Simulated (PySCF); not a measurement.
# Electric field gradients and quadrupole coupling constants

Compound: C4H8S.
Structure used (PBE0-D3(BJ)/def2-TZVP), in Å, numbered top down from 1:
```xyz
13
C4H8S angstrom
C      1.7484    0.8290    0.1791
C      1.5633   -0.3107    0.8392
S      0.3273   -1.5157    0.6546
C     -0.7452   -0.8202   -0.6152
C     -1.6700    0.2729   -0.1146
H      1.0870    1.1740   -0.6053
H      2.5971    1.4574    0.4181
H      2.2596   -0.6014    1.6211
H     -0.1171   -0.4806   -1.4429
H     -1.3176   -1.6748   -0.9830
H     -2.2840    0.6566   -0.9342
H     -1.1091    1.1063    0.3098
H     -2.3350   -0.1111    0.6604
```

Field gradients from the PBE0/pcSseg-2 density (PySCF, non-relativistic), principal values in atomic units, ordered |Vxx| ≤ |Vyy| ≤ |Vzz|:

```json
{"atom": "S3", "Vxx": "0.1982", "Vyy": "2.2013", "Vzz": "-2.3995"}
```

Task: Find the asymmetry η = (Vxx − Vyy)/Vzz and the couplings χ = eQV/h (234.96 MHz × Q in barn × V in au), with Q(33S) = −0.0678 b.

Result: 
| atom | environment | nucleus | η | χzz (MHz) | χxx (MHz) | χyy (MHz) |
| --- | --- | --- | --- | --- | --- | --- |
| S3 | sulfide sulfur | 33S | 0.83 | 38.23 | -3.16 | -35.07 |

Task: What is Vzz at S3 in SI units (1 au = 9.71736 × 10²¹ V/m²)?

Result: -2.3995 au = -23.317 × 10²¹ V/m².

Task: And the gradient at the other heavy atoms, for which no coupling is worked out here?

Result: 
| atom | environment | Vzz (au) | η |
| --- | --- | --- | --- |
| C1 | terminal =CH2 carbon | 0.209 | 0.43 |
| C2 | alkene CH carbon | -0.308 | 0.59 |
| C4 | sp3 carbon bound to sulfur | 0.244 | 0.18 |
| C5 | methyl carbon | 0.088 | 0.31 |

Task: What couplings would deuterons (Q(2H) = 0.00286 b) have in place of the hydrogens, at this geometry?

Result: 
```json
{"atom": "H6", "bonded to": "C1", "bond length (Å)": "1.082", "Vzz (au)": "0.3022", "η": "0.07", "χzz (kHz)": "203"}
{"atom": "H7", "bonded to": "C1", "bond length (Å)": "1.083", "Vzz (au)": "0.3026", "η": "0.08", "χzz (kHz)": "203"}
{"atom": "H8", "bonded to": "C2", "bond length (Å)": "1.087", "Vzz (au)": "0.2902", "η": "0.08", "χzz (kHz)": "195"}
{"atom": "H9", "bonded to": "C4", "bond length (Å)": "1.093", "Vzz (au)": "0.2781", "η": "0.02", "χzz (kHz)": "187"}
{"atom": "H10", "bonded to": "C4", "bond length (Å)": "1.092", "Vzz (au)": "0.2802", "η": "0.03", "χzz (kHz)": "188"}
{"atom": "H11", "bonded to": "C5", "bond length (Å)": "1.094", "Vzz (au)": "0.2837", "η": "0.03", "χzz (kHz)": "191"}
{"atom": "H12", "bonded to": "C5", "bond length (Å)": "1.090", "Vzz (au)": "0.2844", "η": "0.03", "χzz (kHz)": "191"}
{"atom": "H13", "bonded to": "C5", "bond length (Å)": "1.091", "Vzz (au)": "0.2856", "η": "0.03", "χzz (kHz)": "192"}
```

Geometry: PBE0-D3(BJ)/def2-TZVP, one conformer, isolated molecule.

The PBE0/pcSseg-2 NMR shielding run behind this (13 atoms in its input) took 28 s of wall time on one thread of Intel Xeon 6975P-C, with a peak memory of 1.4 GiB. The host was shared with other jobs.
